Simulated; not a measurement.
Born–Oppenheimer molecular dynamics of AlH4PSi (7 atoms, charge 0, multiplicity 1). It starts at the highest image of a converged band. Of that band: Beside the main top the profile has a ripple of under 15 meV (maxima at images 2, 4), which may be a very shallow well or noise. A vibrational analysis at the climbing image gives one clearly imaginary mode, 735i cm⁻¹: a first-order saddle point.

Theory: UKS B3LYP-D4/def2-SVP.

| Item | Value |
| --- | --- |
| ensemble | NVE (velocity Verlet) |
| time step | 0.5 fs |
| steps asked | 200 |
| starting velocities drawn for | 300 K |
| seed | 4248 |

First frame:

```xyz
7
Properties=species:S:1:pos:R:3
Al -1.102 -0.448 -0.523
Si 0.170 1.536 -0.015
P 0.817 -1.163 0.539
H -2.435 -1.079 -1.068
H 1.462 0.678 0.328
H -0.350 1.654 1.413
H 1.500 -1.246 -0.721
```

Q: What does the run give?

A: The run went to its last step.

| Property | Result |
| --- | --- |
| steps done | 200 |
| time covered | 100 fs |
| mean temperature over the second half | 440 K |
| spread of the potential energy over the second half | 12.1 meV per atom |
| mean potential energy of the second half above the start | -12.9 meV per atom |

The conserved energy stayed within 0.16 meV per atom of its start (net change 0.0059 meV per atom), so the integration is sound. The kinetic energy rose, since the run started high on the potential surface and went downhill. A run of 0.1 ps of so small a system gives no equilibrium averages. The orbitals were unrestricted but ended closed-shell.

Q: What happens to the structure?

A: Between its relaxed ends the band would form Al1–H6, P3–H5 and break Si2–H5. These pairs go: Al1–H6 2.95 → 1.86 Å, P3–H5 1.96 → 1.50 Å, Si2–H5 1.59 → 2.99 Å. In the last frame they stand as after the step (other bonds may differ from the relaxed reactants and products). These pairs come and go: their bonding changes 5 times, last at 85 of 100 fs, so the outcome isn't settled. It ends as one piece, AlH4PSi. Pairs count as bonded within 1.25 times the sum of covalent radii (0.12 Å more for H–H). The details hang on the random start.

Q: How do temperature and energy run in time?

A: 
| time (fs) | T (K) | potential energy less start (eV) | conserved less start (meV/atom) |
| --- | --- | --- | --- |
| 0 | 300 | 0.000 | 0.00 |
| 8 | 263 | 0.024 | 0.02 |
| 16 | 308 | -0.005 | 0.03 |
| 24 | 450 | -0.097 | 0.03 |
| 32 | 538 | -0.154 | -0.02 |
| 40 | 266 | 0.022 | 0.03 |
| 48 | 347 | -0.031 | -0.01 |
| 56 | 352 | -0.033 | 0.06 |
| 64 | 289 | 0.008 | 0.10 |
| 72 | 206 | 0.061 | 0.04 |
| 80 | 517 | -0.141 | -0.14 |
| 88 | 626 | -0.212 | -0.14 |
| 96 | 641 | -0.221 | -0.03 |

Run time: 5.1 min on 2 threads of Intel(R) Xeon(R) Platinum 8488C (Sapphire Rapids) (shared host), peak memory 0.22 GiB.
